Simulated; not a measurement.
Input for the program: R-PBE0/def2-TZVPPD on H2S (SMILES S) with ghost functions, monomers drawn apart or pushed together. Files ending in .json are basis or fitting sets from the Basis Set Exchange.

Input:
```yaml
crystal:
  periodic: [false, false, false]
  atoms:
    - {symbol: S, position_ang: [-1.01864321, 0.17603342, -0.21559395]}
    - {symbol: H, position_ang: [0.06164805, 0.84854057, -0.64360260]}
    - {symbol: H, position_ang: [-0.30103800, -0.53718022, 0.66928767]}
basis:
  gaussian:
    orbitals: def2-TZVPPD.json
    ghost_atoms:
      - {symbol: C, position_ang: [0.61385151, 0.10039869, 5.19891675]}
      - {symbol: F, position_ang: [1.15229209, -0.96123446, 4.46857948]}
      - {symbol: H, position_ang: [1.43479847, 0.67458046, 5.62848797]}
      - {symbol: H, position_ang: [0.02584796, 0.72021383, 4.52225836]}
      - {symbol: H, position_ang: [-0.01700155, -0.30868717, 5.98806491]}
hamiltonian:
  xc: {name: PBE0}
scf: {lower_state_search: off}
```

Output:

```
WARN dft: RAYON_NUM_THREADS=2 ignored (pool sized by the plan → 2); use --threads N
Functional definition: PBE0
these checks for a lower state are left out or cut short: stability, starts, cluster_reference, orbital_swaps, neighbouring_geometries, increment
integrals: 0.09 GiB planned
978 factors; their error is unknown
mean field: 0.84 GiB planned
mean field evaluation 1: about -10864.0654 eV, gradient 1.2e1 eV
mean field evaluation 2: about -10864.2122 eV, gradient 1.1e1 eV
mean field evaluation 4: about -10864.4871 eV, gradient 3.7e-1 eV
mean field evaluation 8: about -10864.5134 eV, gradient 2.4e-3 eV
mean field -10864.51344543 eV, -399.2635048878 hartree, gradient 7.4e-6 eV, S^2 0.000000; 0 other end points of the search recorded, 0 dependent functions left out
reference -10864.51348191 eV, -399.2635062283 hartree; 9, 9 occupied and 204, 204 virtual orbitals, 978 factors
Total energy: -10864.51348191 eV, -399.2635062283 hartree
Checks for a lower state left out: stability, starts, cluster_reference, orbital_swaps, neighbouring_geometries, increment
```

Self-consistency was reached.

Cost: about 1.8 core-seconds (a rough figure).
